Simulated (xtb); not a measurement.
AlCl₃, charge +2, singlet, geometry from GFN2-xTB of the parent state (such geometries of metal compounds can be far from the true shape) (a state made from the parent by changing its charge); GFN0-xTB in xtb.

The xtb input:
```
$ xtb mol.xyz --gfn 0 --chrg 2 --uhf 0 --json

# file mol.xyz
4

Al     0.00007163    -0.00003268    -0.01168397
Cl     0.01172470     2.02980854    -0.00262734
Cl     1.75194248    -1.02503148     0.01658624
Cl    -1.76372195    -1.00475207    -0.00502410
```

Problem. Predict the main parts of the log of this xtb run.

Solution. 
```
   ID    Z sym.   atoms
    1   13 Al     1
    2   17 Cl     2-4

           -------------------------------------------------
          |                Calculation Setup                |
           -------------------------------------------------

           -------------------------------------------------
          |                 G F N 0 - x T B                 |
           -------------------------------------------------

          ...................................................
          :                      SETUP                      :
          :.................................................:
          :  # basis functions                  40          :
          :  # atomic orbitals                  36          :
          :  # shells                           12          :
          :  # electrons                        22          :
          :  electronic temp.          300.0000000     K    :
          :  accuracy                    1.0000000          :
          :  -> integral cutoff          0.2500000E+02      :
          :  -> integral neglect         0.1000000E-07      :
          ...................................................

         :::::::::::::::::::::::::::::::::::::::::::::::::::::
         ::                     SUMMARY                     ::
         :::::::::::::::::::::::::::::::::::::::::::::::::::::
         :: total energy             -10.140120160584 Eh    ::
         :: gradient norm              0.050960111377 Eh/a0 ::
         :: HOMO-LUMO gap              0.050596309758 eV    ::
         ::.................................................::
         :: H0 energy                -13.367017160305 Eh    ::
         :: repulsion energy           0.034468758603 Eh    ::
         :: electrostat energy         3.193511814932 Eh    ::
         :: -> Gsolv                   0.000000000000 Eh    ::
         ::    -> Gsasa                0.000000000000 Eh    ::
         ::    -> Gshift               0.000000000000 Eh    ::
         :: dispersion energy         -0.001083573813 Eh    ::
         :: short-range corr.          0.000000000000 Eh    ::
         :: add. restraining           0.000000000000 Eh    ::
         :: total charge               2.000000000000 e     ::
         :::::::::::::::::::::::::::::::::::::::::::::::::::::

           -------------------------------------------------
          |                Property Printout                |
[...]
        16                         -0.0853456              -2.3224
        17                         -0.0824845              -2.2445
        18                         -0.0824845              -2.2445
        19                         -0.0709802              -1.9315
        20                         -0.0639219              -1.7394
        21                         -0.0639219              -1.7394
        22                         -0.0630967              -1.7169
       ...                                ...                  ...
        36                          1.4037671              38.1984
      -------------------------------------------------------------
                  HL-Gap            0.0018594 Eh            0.0506 eV
             Fermi-level            0.0000000 Eh            0.0000 eV

     #   Z          covCN         q      C6AA      α(0)
     1  13 Al       2.307     0.519   148.606    24.928
     2  17 Cl       0.769     0.494    83.831    13.995
     3  17 Cl       0.769     0.494    83.831    13.995
     4  17 Cl       0.769     0.494    83.831    13.995

 Mol. C6AA /au·bohr⁶  :       1546.942340
 Mol. C8AA /au·bohr⁸  :      86437.321196
 Mol. α(0) /au        :         66.911460

Wiberg/Mayer (AO) data.
largest (>0.10) Wiberg bond orders for each atom

 ---------------------------------------------------------------------------
     #   Z sym  total        # sym  WBO       # sym  WBO       # sym  WBO
 ---------------------------------------------------------------------------
     1  13 Al   2.629 --     2 Cl   0.876     4 Cl   0.876     3 Cl   0.876
     2  17 Cl   1.082 --     1 Al   0.876     3 Cl   0.103     4 Cl   0.103
     3  17 Cl   1.082 --     1 Al   0.876     2 Cl   0.103     4 Cl   0.103
     4  17 Cl   1.082 --     1 Al   0.876     3 Cl   0.103     2 Cl   0.103
 ---------------------------------------------------------------------------

Topologies differ in total number of bonds
Writing topology from bond orders to xtbtopo.mol

 dipole moment from electron density (au)
     X       Y       Z
   0.0002  -0.0001  -0.0316  total (Debye):    0.080

           -------------------------------------------------
          | TOTAL ENERGY              -10.140120160584 Eh   |
          | GRADIENT NORM               0.050960111377 Eh/α |
          | HOMO-LUMO GAP               0.050596309758 eV   |
           -------------------------------------------------

normal termination of xtb
```
